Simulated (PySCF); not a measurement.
Choosing a molecule for a target property.

All species are isolated and taken at one optimised geometry, non-relativistic unless stated; the electronic structure was computed with PySCF and density fitting.

The conformers computed, where there is a choice (atom-mapped SMILES and torsion angles):
- `[CH3:1][O:2][C:3]1=[CH:4][CH2:5]1`: C1–O2–C3–C4 0°
- `[CH:1]#[C:2][O:3][CH2:4][CH3:5]`: C2–O3–C4–C5 69°
- `[OH:1][CH2:2][CH:3]1[CH:4]=[CH:5]1`: O1–C2–C3–C4 89°, H–O1–C2–C3 -55°
- `[CH2:1]=[C:2]=[CH:3][O:4][CH3:5]`: C2–C3–O4–C5 -161°

Question: Wanted: dipole moment below 1.6 D (CAM-B3LYP/def2-SVPD) and smallest rotational constant above 3 GHz (PBE0-D3(BJ)/def2-SVP), at PBE0-D3(BJ)/def2-SVP geometries. Which candidate meets both?
A. `COC1=CC1`
B. `FC(F)=O`
C. `[GeH3][N]=C=O`
D. `C=C=COC`
E. `OCC1C=C1`
F. `C1=CC2=C(C=CS2)O1`
G. `C#COCC`

Answer: B. Computed values:
| species | dipole moment | smallest rotational constant |
| --- | --- | --- |
| C1=CC2=C(C=CS2)O1 | 0.19 D | 1.226 GHz |
| FC(F)=O | 1.11 D | 5.933 GHz |
| C=C=COC | 1.45 D | 2.230 GHz |
| COC1=CC1 | 1.85 D | 3.053 GHz |
| C#COCC | 2.15 D | 2.861 GHz |
| OCC1C=C1 | 2.33 D | 2.977 GHz |
| [GeH3][N]=C=O | 3.32 D | 1.672 GHz |

Question: Wanted: electronic spatial extent ⟨r²⟩ about the centre of nuclear charge below 500 bohr² (CAM-B3LYP/def2-SVPD) and lowest triplet excitation (Tamm–Dancoff) above 4 eV (TDA CAM-B3LYP/def2-SVPD), at PBE0-D3(BJ)/def2-SVP geometries. Which candidate meets both?
A. `[H][Ge]([H])([H])[N]=C=O`
B. `C1=CC2=C(C=CS2)O1`
C. `COC1=CC1`
D. `C=C=COC`

Answer: C. Computed values:
```csv
species,electronic spatial extent ⟨r²⟩ about the centre of nuclear charge,lowest triplet excitation (Tamm–Dancoff)
COC1=CC1,435 bohr²,4.39 eV
C=C=COC,562 bohr²,4.20 eV
[H][Ge]([H])([H])[N]=C=O,633 bohr²,6.64 eV
C1=CC2=C(C=CS2)O1,916 bohr²,3.37 eV
```

Question: Wanted: HOMO energy above -8 eV (CAM-B3LYP/def2-SVPD) and HOMO–LUMO gap below 8.5 eV (CAM-B3LYP/def2-SVPD), at PBE0-D3(BJ)/def2-SVP geometries. Which candidate meets both?
A. `OCC1C=C1`
B. `COC1=CC1`
C. `[H][Ge]([H])([H])[O][Si](C)(C)C`
D. `c1cc2c(cco2)s1`
E. `O=C(F)F`
F. `C#COCC`
G. `[H][Ge]([H])([H])[N]=C=O`

Answer: D. Computed values:
| species | HOMO energy | HOMO–LUMO gap |
| --- | --- | --- |
| O=C(F)F | -12.07 eV | 12.63 eV |
| [H][Ge]([H])([H])[N]=C=O | -9.81 eV | 10.41 eV |
| [H][Ge]([H])([H])[O][Si](C)(C)C | -9.25 eV | 10.14 eV |
| OCC1C=C1 | -8.67 eV | 9.42 eV |
| C#COCC | -8.34 eV | 9.57 eV |
| COC1=CC1 | -7.76 eV | 9.10 eV |
| c1cc2c(cco2)s1 | -7.49 eV | 7.87 eV |

Wall time of the runs: PBE0-D3(BJ)/def2-SVP geometry optimisation (7 runs, 4 to 12 atoms), 4.7 to 38 s each; TDDFT CAM-B3LYP/def2-SVPD (8 runs, 4 to 18 atoms), 8.9 s to 1.9 min each. They ran on one thread of various Arm Neoverse and Intel Xeon processors (where recorded). The times give a sense of scale, and aren't a controlled comparison. Some hosts were shared with other jobs.
